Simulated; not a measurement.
For Si in the β-tin structure (I4_1/amd, the high-pressure metallic phase, here relaxed at zero pressure), PBEsol (PAW) gives:

* **lattice parameter a**: 4.783 Å
* **lattice parameter c**: 2.627 Å

Q: What does HSE06 (plane waves, PAW) give for the same quantities?

A: 
- lattice constant a: 4.729 Å (decreases by 1.1 %)
- lattice parameter c: 2.717 Å (grows by 3.4 %)

Changes are worked out from the printed values.

Unless a cell is named, each level is at its own relaxed cell (PBEsol 15.02, HSE06 15.19 Å³/atom).

Caveats: hybrids on metals are sensitive to the k mesh, which was 10×10×10 for HSE06 and 16×16×16 for PBEsol; both runs stay metallic. The program's density-functional and Hartree–Fock values are scalar-relativistic unless marked +SOC, with PAW data made under PBE.

The starting cell was built from the β-tin prototype, and its symmetry was kept, so the relaxed cell at zero pressure need not be a minimum against distortions that lower the symmetry.
